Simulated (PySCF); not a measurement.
Cost against size for one kind of job: PySCF, delta-SCF UKS SCAN, pcX-2 on the ionised atom, pcseg-1 elsewhere, spin-free X2C. Hardware: one thread, x86-64 server, on a shared host. Other jobs ran on the host; a repeat could differ by tens of per cent or more.

```csv
species (SMILES),atoms,electrons,basis functions,SCF cycles,core holes,wall time
[CH3][Mg][C]#N,7,34,102,69,4,?
[H]/N=C(/C)C=O,10,38,126,165,5,?
C[C@H](O)C#N,10,38,126,91,5,17 s
CC#CC=C=O,10,42,135,133,6,47 s
O=C1C=CC=C1,10,42,135,107,4,25 s
CC(C)C(=O)Cl,13,56,165,101,6,86 s
ONc1ccccc1,15,58,178,246,6,2.1 min
C[C@H](O)CC(C)(C)O,22,66,213,135,8,?
```

Task: Estimate the withheld figures.

Result: `[CH3][Mg][C]#N`: 9.3 s; `[H]/N=C(/C)C=O`: 66 s; `C[C@H](O)CC(C)(C)O`: 3.3 min.

Task: With all rows, how does the wall time grow with the number of basis functions N?

Result: A straight line through log(time) against log(N) has slope 4.1 between N = 102 and 213, and the rows scatter about it by a factor of about 1.6 (standard error of the fit). This is a fit to these rows, whose iteration counts differ, not the method's formal scaling.

Task: Which species took longest, and how many times the shortest run?

Result: `C[C@H](O)CC(C)(C)O`, at 3.3 min: about 21 times the shortest (9.3 s).
